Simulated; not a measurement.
The input, for the program:

```yaml
crystal:
  periodic: [false, false, false]
  atoms:
    - {symbol: C, position_ang: [0.000000, -0.176914, 1.804270]}
    - {symbol: Si, position_ang: [0.000000, 0.160791, 0.014299]}
    - {symbol: N, position_ang: [0.000000, -0.170706, -1.575828]}
basis:
  gaussian: {orbitals: def2-TZVP}
total_charge: 1
correlation: {active_space: {ras: {orbitals: [6, 0, 86], electrons: 12, max_holes: 2, max_particles: 2}, fixed_orbitals: true}}
output: {forces: true}
```

```sh
$ dft run in.yaml --threads 1 --pin off --events-out ev --progress --plain --max-ram 2393MiB
```

Output:

```
615 factors; integrals over basis functions are off by at most 1.0e-3 eV
mean field evaluation 1: about -10330.4021 eV, gradient 9.0e1 eV
mean field evaluation 2: about -10330.4131 eV, gradient 9.0e1 eV
mean field evaluation 4: about -10352.5217 eV, gradient 2.4e1 eV
mean field evaluation 8: about -10355.0715 eV, gradient 1.4e0 eV
mean field evaluation 16: about -10356.0021 eV, gradient 4.8e-1 eV
mean field evaluation 32: about -10338.7734 eV, gradient 5.7e1 eV
mean field evaluation 64: about -10354.6241 eV, gradient 1.3e-2 eV
mean field evaluation 96: about -10354.8028 eV, gradient 1.8e0 eV
mean field evaluation 128: about -10354.2074 eV, gradient 7.8e0 eV
mean field evaluation 160: about -10350.1045 eV, gradient 1.4e1 eV
mean field evaluation 192: about -10355.8424 eV, gradient 7.7e-6 eV
mean field evaluation 224: about -10355.0814 eV, gradient 2.7e-5 eV
mean field evaluation 256: about -10355.8778 eV, gradient 1.5e0 eV
mean field -10356.00306453 eV, -380.5760930706 hartree, gradient 6.9e-6 eV, S^2 0.000000; 13 other end points of the search recorded, 0 dependent functions left out
reference -10356.00306453 eV, -380.5760930706 hartree; 13, 13 occupied and 86, 86 virtual orbitals, 615 factors
Error: with the densities for the forces the run needs 5.56 GiB of the host's memory, and 2.33 GiB are given
refused for memory
```

The run gave no result to rely on (out of memory).

Ran on 1 thread of Arm Neoverse V1, shared host: 7.5 s wall, 0.16 GiB peak host memory.
